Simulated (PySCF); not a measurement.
Screening by computed properties: pick the candidate that meets the target.

Species are written as SMILES; each is one conformer at its optimised geometry, gas phase, non-relativistic unless stated; the electronic structure was computed with PySCF and density fitting.

Dipoles, sizes and rotational constants follow the conformer. The torsions of the flexible species, by atom-mapped SMILES:
- `[CH3:1][CH2:2][CH2:3][O:4][C:5]([CH3:6])=[O:7]`: C1–C2–C3–O4 178°, C2–C3–O4–C5 84°, C3–O4–C5–C6 179°
- `[CH3:1][CH2:2][NH:3][C:4]([CH3:5])=[O:6]`: C1–C2–N3–C4 -113°, C2–N3–C4–C5 177°
- `[CH2:1]=[CH:2][S@@:3]([CH3:4])=[O:5]`: C1–C2–S3–C4 -110°
- `[OH:1][NH:2][c:3]1[cH:4][cH:5][cH:6][cH:7][cH:8]1`: O1–N2–C3–C4 27°, H–O1–N2–C3 -102°

Question: Wanted: HOMO–LUMO gap above 8.3 eV (PBE0/pcSseg-1) and smallest rotational constant above 2.3 GHz (GFN2-xTB), at GFN2-xTB geometries. Which candidate meets both?
A. `O` (H2O)
B. `CCCOC(C)=O` (C5H10O2)
C. `Fc1c(cccc1)F` (C6H4F2)
D. `CCNC(C)=O` (C4H9NO)
E. `C=C[S@@](C)=O` (C3H6OS)
F. `c1cnccc1` (C5H5N)

Answer: A. Computed values:
```csv
species,HOMO–LUMO gap,smallest rotational constant
C=C[S@@](C)=O (C3H6OS),6.30 eV,2.761 GHz
c1cnccc1 (C5H5N),6.61 eV,3.009 GHz
Fc1c(cccc1)F (C6H4F2),6.75 eV,1.326 GHz
CCNC(C)=O (C4H9NO),8.15 eV,1.814 GHz
CCCOC(C)=O (C5H10O2),8.38 eV,1.208 GHz
O (H2O),10.00 eV,283.666 GHz
```

Question: Wanted: dipole moment below 1.9 D (PBE0/pcSseg-1) and HOMO energy above -7 eV (PBE0/pcSseg-1), at GFN2-xTB geometries. Which candidate meets both?
A. `O` (H2O)
B. `ONc1ccccc1` (C6H7NO)
C. `CCCOC(C)=O` (C5H10O2)
D. `[S@@](=O)(C=C)C` (C3H6OS)
E. `C` (CH4)
F. `CCNC(C)=O` (C4H9NO)
G. `FC1=CC=CC=C1F` (C6H4F2)

Answer: B. Computed values:
```
                 species  dipole moment  HOMO energy
                 C (CH4)         0.00 D    -11.02 eV
     ONc1ccccc1 (C6H7NO)         1.00 D     -6.06 eV
    CCCOC(C)=O (C5H10O2)         1.83 D     -7.90 eV
                 O (H2O)         2.03 D     -8.61 eV
  FC1=CC=CC=C1F (C6H4F2)         2.59 D     -7.42 eV
[S@@](=O)(C=C)C (C3H6OS)         3.51 D     -6.79 eV
      CCNC(C)=O (C4H9NO)         3.82 D     -7.20 eV
```

Timing: 7 timed runs behind this (PBE0/pcSseg-1 NMR shielding; inputs of 3 to 17 atoms) took 1.5 to 26 s of wall time each (median 7.5 s), on one thread of Intel Xeon at 2.3 GHz (where recorded). Some hosts were shared with other jobs.
